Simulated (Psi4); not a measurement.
**C4H6 (1,2-butadiene): wB97X/cc-pVDZ**

Aim: the energy change on altering one bond length of C4H6 (1,2-butadiene) at wB97X/cc-pVDZ, from 2 runs. 

The calculation is run with Psi4 1.11.

1 further run of the same task is left out (set aside as unsound or not needed).

## Step 1: The system as given

The species is C4H6 (10 atoms), meant as a singlet with charge 0. As SMILES, `C=C=CC`. The coordinates come from a PBE0-D4/def2-TZVP relaxation.

Bond lengths: C1–C2 1.301 Å, C2–C3 1.301 Å, C3–C4 1.498 Å, C1–H5 1.086 Å, C1–H6 1.086 Å, C3–H7 1.089 Å, C4–H8 1.094 Å, C4–H9 1.090 Å, C4–H10 1.094 Å. Some angles: C1–C2–C3 179.8°, C2–C3–C4 124.8°, C2–C1–H5 121.3°, C2–C1–H6 121.3°, C2–C3–H7 117.8°, C4–C3–H7 117.3°, C3–C4–H8 110.7°, C3–C4–H9 111.2°, C3–C4–H10 110.7°, H5–C1–H6 117.4°.

## Step 2: Energy and forces at wB97X/cc-pVDZ

c4h6.dat

```
memory 2200 MB

molecule mol {
  0 1
  C     -1.94295971     3.09952879    -1.52629400
  C     -0.40634781     1.23962254    -1.05630021
  C      1.12557757    -0.62330726    -0.57755700
  C      0.97147041    -2.29917308     1.69761657
  H     -3.66334748     2.81399117    -2.60683939
  H     -1.55333598     4.99945944    -0.85753882
  H      2.63374909    -0.99764311    -1.92604666
  H      0.71945653    -4.27306761     1.13731277
  H     -0.60091401    -1.76158380     2.91452460
  H      2.71670807    -2.19778928     2.80114103
  units bohr
  symmetry c1
}

set globals {
  basis                cc-pVDZ
  puream               true
  e_convergence        1e-09
  d_convergence        1e-08
  scf_type             pk
  dft_radial_points    99
  dft_spherical_points 590
}

e_tot, wfn = gradient("wb97x", return_wfn=True)
```

The run is started by

```console
psi4 c4h6.dat c4h6.out -n 1
```

c4h6.out, shortened:

```text
[...]
  Running in c1 symmetry.
[...]
  Nuclear repulsion =  102.773155513353743
[...]
  Multiplicity = 1
[...]
  Nalpha       = 15
  Nbeta        = 15
[...]
    Number of basis functions: 86
[...]
   @RKS iter   1:  -155.78470282350372   -6.92118e-01   5.68318e-03 DIIS/ADIIS
[...]
   @RKS iter  12:  -155.93148648801767   -2.24532e-12   2.61535e-09 DIIS
[...]
    Orbital Energies [Eh]
    ---------------------
    Doubly Occupied:
       1A    -10.282613     2A    -10.276944     3A    -10.270847
       4A    -10.270493     5A     -0.935664     6A     -0.865428
       7A     -0.775834     8A     -0.625398     9A     -0.571596
      10A     -0.550599    11A     -0.523035    12A     -0.518715
      13A     -0.477481    14A     -0.361924    15A     -0.346941
[...]
  @RKS Final Energy:  -155.93148648801767
   => Energetics <=
    Nuclear Repulsion Energy =            102.7731555133537427
    One-Electron Energy =                -411.3279326261561550
    Two-Electron Energy =                 168.9476960813026665
    DFT Exchange-Correlation Energy =     -16.3244054565179155
    Empirical Dispersion Energy =           0.0000000000000000
    VV10 Nonlocal Energy =                  0.0000000000000000
    Total Energy =                       -155.9314864880176685
[...]
 Multipole Moments:
 ------------------------------------------------------------------------------------
     Multipole            Electronic (a.u.)      Nuclear  (a.u.)        Total (a.u.)
 ------------------------------------------------------------------------------------
 L = 1.  Multiply by 2.5417464519 to convert [e a0] to [Debye]
 Dipole X            :         -0.2136568            0.2778785            0.0642217
 Dipole Y            :          1.4304484           -1.5603883           -0.1299399
 Dipole Z            :         -1.5261703            1.6109302            0.0847600
 Magnitude           :                                                    0.1679079
[...]
  -Total Gradient:
     Atom            X                  Y                   Z
    ------   -----------------  -----------------  -----------------
       1        0.004880899895    -0.005828537177     0.001402275437
       2       -0.000005856295    -0.000091657535     0.000131894056
       3       -0.004593712764     0.006157776623    -0.002142786931
       4       -0.000390824628    -0.000356336672     0.000847406822
       5        0.004721548482     0.001277519836     0.003117780268
       6       -0.001509919529    -0.005192476560    -0.002111804607
       7       -0.004062685181     0.000768113798     0.003968248015
       8        0.000733740400     0.005007352029     0.001361080445
       9        0.004568548263    -0.001458940680    -0.003675922962
      10       -0.004355373976    -0.000277638912    -0.002888081324
[...]
```

It took 29 s on 1 thread of Intel Xeon 6975P-C (Granite Rapids), shared host; peak memory 1 GiB.

## Step 3: The distorted shape at the same level

c4h6.inp

```
memory 2200 mb

molecule {
  0 1
  C     -1.131253     1.137532    -0.984614
  C     -0.318113     0.153312    -0.735904
  C      0.492547    -0.832508    -0.482564
  C      0.410997    -1.719338     0.721406
  H     -2.041643     0.986432    -1.556414
  H     -0.821990     2.645600    -0.453790
  H      1.290637    -1.030598    -1.196154
  H      0.277637    -2.763878     0.424906
  H     -0.421073    -1.434858     1.365366
  H      1.334537    -1.665688     1.305366
  units angstrom
  symmetry c1
}

set puream true
set e_convergence 1e-09
set d_convergence 1e-08
set scf_type pk
set dft_radial_points 99
set dft_spherical_points 590

energy_value, wavefunction = gradient("wb97x/cc-pVDZ", return_wfn=True)
oeprop(wavefunction, "MULLIKEN_CHARGES", "MAYER_INDICES", "WIBERG_LOWDIN_INDICES")
print_variables()
```

The run is started by

```console
psi4 c4h6.inp c4h6.out -n 1
```

c4h6.out, shortened:

```text
[...]
  Running in c1 symmetry.
[...]
  Nuclear repulsion =  101.251029447225150
[...]
  Multiplicity = 1
[...]
  Nalpha       = 15
  Nbeta        = 15
[...]
    Number of basis functions: 86
[...]
   @RKS iter   1:  -155.66730267165815   -7.75798e-01   6.06158e-03 ADIIS/DIIS
[...]
   @RKS iter  12:  -155.85338980545978   -9.00968e-12   6.52460e-09 DIIS
[...]
  @RKS Final Energy:  -155.85338980545978
   => Energetics <=
    Nuclear Repulsion Energy =            101.2510294472251502
    One-Electron Energy =                -408.2041228297329098
    Two-Electron Energy =                 167.3191335636633994
    DFT Exchange-Correlation Energy =     -16.2194299866154310
    Empirical Dispersion Energy =           0.0000000000000000
    VV10 Nonlocal Energy =                  0.0000000000000000
    Total Energy =                       -155.8533898054597842
[...]
 Multipole Moments:
 ------------------------------------------------------------------------------------
     Multipole            Electronic (a.u.)      Nuclear  (a.u.)        Total (a.u.)
 ------------------------------------------------------------------------------------
 L = 1.  Multiply by 2.5417464519 to convert [e a0] to [Debye]
 Dipole X            :         -0.2528469            0.3637036            0.1108567
 Dipole Y            :          0.7950812           -1.1418758           -0.3467947
 Dipole Z            :         -1.6782007            1.7582423            0.0800417
 Magnitude           :                                                    0.3727766
[...]
  -Total Gradient:
     Atom            X                  Y                   Z
    ------   -----------------  -----------------  -----------------
       1       -0.019199945813    -0.076343691231    -0.029096332056
       2        0.005607380703    -0.018460575587    -0.000917162374
       3       -0.007405414251     0.009503971702    -0.003903761913
       4        0.000401329093    -0.000689817633     0.001298583550
       5        0.005652224375    -0.008598403801     0.001386972861
       6        0.018417686697     0.090582130898     0.031759548982
       7       -0.003960872379     0.000977208198     0.004085798145
       8        0.000563935903     0.005000491962     0.001473861076
       9        0.004472402650    -0.001546492737    -0.003554578493
      10       -0.004537975196    -0.000426857080    -0.002550214681
[...]
```

Wall time 29 s (1 thread of Intel Xeon 6975P-C (Granite Rapids), shared host); peak memory 1 GiB.

## Step 4: Results

Level: wB97X/cc-pVDZ.

| quantity | value |
| --- | --- |
| first shape: total energy | -155.93149 Eh |
| first shape: dipole moment | 0.43 D |
| first shape: HOMO energy | -9.44 eV |
| first shape: LUMO energy | 2.92 eV |
| first shape: HOMO–LUMO gap | 12.36 eV |
| first shape: largest force on an atom | 0.410 eV/Å |
| distorted shape: total energy | -155.85339 Eh |
| distorted shape: dipole moment | 0.95 D |
| distorted shape: HOMO energy | -9.32 eV |
| distorted shape: LUMO energy | 1.30 eV |
| distorted shape: HOMO–LUMO gap | 10.62 eV |
| distorted shape: largest force on an atom | 5.026 eV/Å |
| energy change with the C1–H6 bond stretched from 1.086 to 1.628 Å | 2.125 eV |

With the C1–H6 bond stretched from 1.086 to 1.628 Å the energy rises by 2.13 eV (205 kJ/mol). The first shape isn't relaxed at this level, so the change isn't measured from a minimum. The largest force (first shape) is 0.41 eV/Å: the shape isn't a stationary point for this species at this level.
